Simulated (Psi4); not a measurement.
# SiPH5 (SMILES [SiH3]P): PBE0/def2-TZVP (sweep point 3)

What is the vertical ionisation energy of SiPH5 at PBE0/def2-TZVP (sweep point 3)? 

The results are computed with Psi4 1.11.

**1. The molecule**

The species is SiPH5 (7 atoms), meant as a singlet with charge 0. SMILES: `[SiH3]P`. The coordinates come from a GFN2-xTB relaxation.

Bond lengths: Si1–P2 2.234 Å, Si1–H3 1.462 Å, Si1–H4 1.462 Å, Si1–H5 1.465 Å, P2–H6 1.383 Å, P2–H7 1.383 Å. Angles: Si1–P2–H6 95.7°, Si1–P2–H7 95.8°, P2–Si1–H3 106.9°, P2–Si1–H4 106.8°, P2–Si1–H5 113.1°, H6–P2–H7 92.2°, H3–Si1–H4 111.1°, H3–Si1–H5 109.5°, H4–Si1–H5 109.5°.

**2. A single-point energy at PBE0/def2-TZVP (sweep point 3)**

input.in reads:

```
memory 1600 MB

molecule {
  0 1
  Si    -0.640830    -0.361550    -0.395920
  P      1.061310    -0.009120     1.007680
  H     -1.825500    -0.602940     0.426340
  H     -0.298920    -1.544330    -1.184630
  H     -0.890510     0.768910    -1.293660
  H      0.664680     1.260240     1.387120
  H      1.929760     0.488790     0.053060
  units angstrom
  symmetry c1
}

set basis def2-TZVP
set reference rks
set puream true
set scf_type pk
set dft_radial_points 99
set dft_spherical_points 590

result = energy("pbe0")
```

Command:

```bash
$ psi4 -n 1 input.in input.out
```

input.out:

```text
[...]
  Running in c1 symmetry.
[...]
  Nuclear repulsion =   91.502975466955917
[...]
  Multiplicity = 1
[...]
  Nalpha       = 17
  Nbeta        = 17
[...]
    Number of basis functions: 104
[...]
   @RKS iter   1:  -633.52792090779326   -2.72252e-01   4.48890e-03 DIIS/ADIIS
[...]
   @RKS iter   7:  -633.60169826724177   -6.35880e-08   7.48958e-07 DIIS
[...]
    Orbital Energies [Eh]
    ---------------------
    Doubly Occupied:
       1A    -77.195810     2A    -66.243722     3A     -6.597072
       4A     -5.327819     5A     -4.732557     6A     -4.731663
       7A     -4.728837     8A     -3.661737     9A     -3.660780
      10A     -3.660736    11A     -0.671765    12A     -0.544826
      13A     -0.413236    14A     -0.379477    15A     -0.363134
      16A     -0.340091    17A     -0.276063
[...]
  @RKS Final Energy:  -633.60169826724177
   => Energetics <=
    Nuclear Repulsion Energy =             91.5029754669559168
    One-Electron Energy =               -1058.6533396244515188
    Two-Electron Energy =                 368.1461194712030647
    DFT Exchange-Correlation Energy =     -34.5974535809492210
    Empirical Dispersion Energy =           0.0000000000000000
    VV10 Nonlocal Energy =                  0.0000000000000000
    Total Energy =                       -633.6016982672417726
[...]
 Multipole Moments:
 ------------------------------------------------------------------------------------
     Multipole            Electronic (a.u.)      Nuclear  (a.u.)        Total (a.u.)
 ------------------------------------------------------------------------------------
 L = 1.  Multiply by 2.5417464519 to convert [e a0] to [Debye]
 Dipole X            :          2.1624856           -2.2444638           -0.0819782
 Dipole Y            :         -0.7353142            0.9415574            0.2062432
 Dipole Z            :          2.4689335           -2.6650463           -0.1961128
 Magnitude           :                                                    0.2961704
[...]
```

Run time: 28 s. Hardware: 1 thread of Intel Xeon at 2.70GHz, shared host; peak memory 0.71 GiB.

**3. The doublet cation at the same level**

job.inp reads:

```
memory 1600 mb

molecule {
  1 2
  Si    -0.640830    -0.361550    -0.395920
  P      1.061310    -0.009120     1.007680
  H     -1.825500    -0.602940     0.426340
  H     -0.298920    -1.544330    -1.184630
  H     -0.890510     0.768910    -1.293660
  H      0.664680     1.260240     1.387120
  H      1.929760     0.488790     0.053060
  units angstrom
  symmetry c1
}

set basis def2-TZVP
set reference uks
set puream true
set scf_type pk
set dft_radial_points 99
set dft_spherical_points 590
set maxiter 150

energy_value, wavefunction = energy('pbe0', return_wfn=True)
```

Command:

```bash
$ psi4 job.inp job.out -n 1
```

job.out:

```text
[...]
  Running in c1 symmetry.
[...]
  Nuclear repulsion =   91.502975466955917
[...]
  Multiplicity = 2
[...]
  Nalpha       = 17
  Nbeta        = 16
[...]
    Number of basis functions: 104
[...]
   @UKS iter   1:  -633.19518764792178    6.04817e-02   3.75639e-03 DIIS/ADIIS
[...]
   @UKS iter   9:  -633.24489029938104   -3.87046e-07   7.12699e-07 DIIS
[...]
   @S^2 Observed:                7.562514054E-01
[...]
    Orbital Energies [Eh]
    ---------------------
    Alpha Occupied:
       1A    -77.510588     2A    -66.467913     3A     -6.908982
       4A     -5.551989     5A     -5.050202     6A     -5.041662
       7A     -5.040179     8A     -3.888938     9A     -3.883646
      10A     -3.883105    11A     -0.952918    12A     -0.767348
      13A     -0.669384    14A     -0.626818    15A     -0.578447
      16A     -0.565477    17A     -0.562573
    Alpha Virtual:
      18A     -0.222202    19A     -0.221428    20A     -0.180023
      21A     -0.163314    22A     -0.160749    23A     -0.101460
      24A     -0.066951    25A     -0.046909    26A     -0.044253
[...]
  @UKS Final Energy:  -633.24489029938104
   => Energetics <=
    Nuclear Repulsion Energy =             91.5029754669559168
    One-Electron Energy =               -1049.9422324535544249
    Two-Electron Energy =                 359.5737027837479900
    DFT Exchange-Correlation Energy =     -34.3793360965304231
    Empirical Dispersion Energy =           0.0000000000000000
    VV10 Nonlocal Energy =                  0.0000000000000000
    Total Energy =                       -633.2448902993809270
[...]
 Multipole Moments:
 ------------------------------------------------------------------------------------
     Multipole            Electronic (a.u.)      Nuclear  (a.u.)        Total (a.u.)
 ------------------------------------------------------------------------------------
 L = 1.  Multiply by 2.5417464519 to convert [e a0] to [Debye]
 Dipole X            :          2.7686917           -2.2444638            0.5242279
 Dipole Y            :         -0.5666609            0.9415574            0.3748964
 Dipole Z            :          2.9437185           -2.6650463            0.2786721
 Magnitude           :                                                    0.7021541
[...]
```

It took 38 s on 1 thread of Intel Xeon at 2.70GHz, shared host; peak memory 0.71 GiB.

**4. Summary of results**

At PBE0/def2-TZVP (sweep point 3):

```
                                          quantity          value
                       singlet SiPH5: total energy  -633.60170 Eh
                      singlet SiPH5: dipole moment         0.75 D
                        singlet SiPH5: HOMO energy       -7.51 eV
                        singlet SiPH5: LUMO energy        0.37 eV
                      singlet SiPH5: HOMO–LUMO gap        7.88 eV
                      doublet cation: total energy  -633.24489 Eh
doublet cation: HOMO energy (highest over α and β)      -15.23 eV
 doublet cation: LUMO energy (lowest over α and β)      -11.83 eV
                              doublet cation: ⟨S²⟩          0.756
vertical ionisation energy (to the doublet cation)       9.709 eV
```

Removing an electron at fixed nuclei costs 9.71 eV (937 kJ/mol). The negative HOMO energy of the first species, 7.51 eV, lies 2.20 eV below that difference.
